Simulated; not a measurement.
Cartesian coordinates in Å:
```
C -1.488 0.177 0.459
C -0.055 -0.094 0.004
C -0.065 -0.720 -1.390
C 0.631 -1.038 0.989
Si 0.897 1.540 -0.057
H -2.012 0.848 -0.227
H -2.054 -0.761 0.500
H -1.519 0.624 1.457
H 0.946 -0.931 -1.748
H -0.553 -0.072 -2.123
H -0.614 -1.670 -1.373
H 0.654 -0.623 2.001
H 1.661 -1.257 0.693
H 0.092 -1.992 1.036
H 0.251 2.484 -1.012
H 0.925 2.177 1.290
H 2.301 1.308 -0.498
```

Total charge 0; spin multiplicity 1.

Task: List the B3LYP/def2-TZVPP orbital energies in eV (the Gaussian-basis code of the program). (Estimate.)

Result: Computed: Occupied: -1798.53, -276.92, -276.63, -276.63, -276.63, -143.11, -98.42, -98.42, -98.40, -22.15, -18.84, -18.84, -15.64, -13.98, -12.11, -12.11, -12.11, -10.79, -10.79, -10.14, -9.33, -9.33, -9.11, -9.11, -7.71. Lowest empty: 0.40, 1.14, 1.29, 1.29, 2.21, 2.32, 2.32, 2.45.

B3LYP here is the variant with VWN-RPA as its local correlation; programs differ in this.
